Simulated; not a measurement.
C₄H₅F, SMILES `C=C1CC1F`, relaxed with RKS PBE0-D4/def2-TZVP from a PBE-D4/def2-SVP geometry. The force threshold is 0.005 eV/Å; the program also tests the step.

Charge 0, multiplicity 1.

Start:

```xyz
10

C     0.765    1.053   -1.109
C     0.126    0.272   -0.237
C    -0.929   -0.734    0.017
C     0.047   -0.302    1.111
F     1.006   -1.188    1.536
H     1.656    1.626   -0.807
H     0.429    1.145   -2.155
H    -0.770   -1.739   -0.416
H    -1.991   -0.440    0.109
H    -0.339    0.307    1.951
```

```csv
step,energy (eV),largest force (eV/Å),largest move (Å)
1,-6939.2482,0.564,0.000
2,-6939.2988,0.158,0.025
3,-6939.3033,0.041,0.015
4,-6939.3034,0.019,0.012
5,-6939.3035,0.017,0.006
6,-6939.3035,0.012,0.003
7,-6939.3036,0.008,0.002
8 (rejected),-6939.3036,0.023,0.004
9,-6939.3036,0.003,0.002
```

End:

```xyz
10

C     0.756    1.042   -1.094
C     0.124    0.267   -0.242
C    -0.922   -0.730    0.017
C     0.042   -0.293    1.095
F     0.995   -1.178    1.510
H     1.629    1.612   -0.791
H     0.433    1.130   -2.126
H    -0.765   -1.722   -0.399
H    -1.962   -0.433    0.108
H    -0.330    0.304    1.923
```

Run time 51 s (2 threads of an Intel Xeon Platinum 8259CL on a shared host); peak host memory 0.44 GiB.
